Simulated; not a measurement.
The gradient vanishes at this geometry of hydrogen peroxide.

```xyz
4

O     -0.6472    -0.0224     0.3556
O      0.6472     0.0228    -0.3556
H     -1.2309    -0.0489    -0.4260
H      1.2309     0.0486     0.4260
```
Charge 0, spin multiplicity 1.

A frequency calculation with PBE-D3(BJ)/def2-TZVP, restricted follows. What does it show?

First-order saddle, 289i cm⁻¹. Harmonic wavenumbers (cm⁻¹): 289i, 906, 1198, 1478, 3670, 3678. The lowest imaginary mode moves mainly H4, H3. Stepping along it and relaxing lowers the energy by 0.94 kcal/mol: the bonds are kept (that point against this one: another conformation, H–O–O–H torsions 115° against 180°), and the point group is then C2 (minimum). The finite-difference Hessian keeps the D3 coordination weights fixed.
